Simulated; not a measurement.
Appearance energy of a fragment ion: C2H3O2 → CO+ + CH3O + e⁻

Species: C2H3O2 `CO[C]=O`, doublet; CO+, doublet; CH3O `C[O]`, doublet. 

Shapes, held fixed at every level: PBE0-D4/def2-TZVP. Flexible molecules stand in one conformer, not always the lowest. Programs: an electronic-structure code. Electronic energies: no zero-point or thermal term.

(1) Estimate ΔE of this reaction.

## Answers

(1) B2PLYP/def2-TZVPP gives ΔE = +14.90 eV; the levels span +12.90 to +16.05. The median of the levels is +15.01. No measured value is set beside it here. Spin contamination: CO+ (⟨S²⟩ up to 0.95). Open shells run unrestricted unless RO is named. The onset seen in experiment also holds zero-point changes and kinetic shifts. Core time is wall time times threads, on shared x86 and Arm servers, and rough.

| level | kind | ΔE (eV) | core time (sum over the molecules) |
| --- | --- | --- | --- |
| HF/def2-SVP | Hartree–Fock | +13.01 | – |
| HF/def2-TZVPP | Hartree–Fock | +12.90 | – |
| SPW92/def2-TZVPP | LDA | +16.05 | 6.5 s |
| PBE-D4/def2-TZVPP | GGA | +15.15 | 14 s |
| r2SCAN-D4/def2-TZVPP | meta-GGA | +15.00 | 35 s |
| B3LYP-D4/def2-TZVPP | global hybrid | +15.11 | 21 s |
| wB97M-V/def2-TZVPP | range-separated hybrid | +15.03 | 63 s |
| B2PLYP/def2-TZVPP | double hybrid | +14.90 | 27 s |

Run times: 27 timed runs behind this (inputs of 2 to 7 atoms) needed 0.25 s to 4.3 min of wall time each (median 3.3 s), on 2 threads of AMD EPYC 7R13 (where recorded). Some hosts were shared with other jobs. The program was a development build.
